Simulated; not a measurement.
## Ligand exchange: H2 + AlH(SH)2 → H2S + AlH2(SH)

Species: H2 (hydrogen), singlet; AlH(SH)2, singlet; H2S (hydrogen sulfide) `S`, singlet; AlH2(SH), singlet. The partners trade H for SH: H–H and Al–SH bonds give way to H–SH and Al–H.

Shapes, held fixed at every level: PBE0-D4/def2-TZVP. Flexible molecules stand in one conformer, not always the lowest. Programs: an electronic-structure code. The zero-point and thermal change to 298 K, harmonic and unscaled (PBE0-D4/def2-TZVP), is +2.1 kJ/mol.

| level | kind | ΔH(298 K) (kJ/mol) | less CCSD(T)/CBS estimate | core time (sum over the molecules) |
| --- | --- | --- | --- | --- |
| HF/def2-SVP | Hartree–Fock | +71.9 | -28.1 | – |
| SPW92/def2-TZVPP | LDA | +97.4 | -2.6 | 6 s |
| B3LYP-D4/def2-TZVPP | global hybrid | +96.2 | -3.8 | 14 s |
| PBE0-D4/def2-TZVPP | global hybrid | +99.5 | -0.5 | 11 s |
| B2PLYP/def2-TZVPP | double hybrid | +94.6 | -5.4 | 36 s |
| CCSD(T)/def2-TZVPP | coupled cluster or CI | +95.8 | -4.2 | 51 s |
| CCSD(T)/CBS estimate | coupled cluster or CI | +100.0 | 0.0 | 3.5 min |

The highest level, CCSD(T)/CBS estimate, gives ΔH(298 K) = +100.0 kJ/mol; the levels span +71.9 to +100.0. The column of differences is taken from that level and isn't an error. No measured value is set beside it here. The CBS estimate extrapolates MP2 from def2-TZVPP and def2-QZVPP and adds CCSD(T) − MP2 in the triple-zeta set, cores frozen; for H2 it overshoots the exact energy by about 1 mEh. Core time is wall time times threads, on shared x86 and Arm servers, and rough.

Timing: 28 of the runs behind this (inputs of 2 to 6 atoms) took 0.05 to 81 s of wall time each (median 1.1 s), on 2 threads (processor not recorded). For example: CCSD(T)/def2-SVP single point (4 runs), 0.1 to 1.7 s each; PBE0-D4/def2-TZVPP single point (4 runs), 0.05 to 3.7 s each; CCSD(T)/def2-TZVPP single point (4 runs), 0.1 to 20 s each; PBE0-D4/def2-TZVP vibrational analysis (4 runs), 0.15 to 81 s each. Each time covers all that its run computed. The program was a development build.
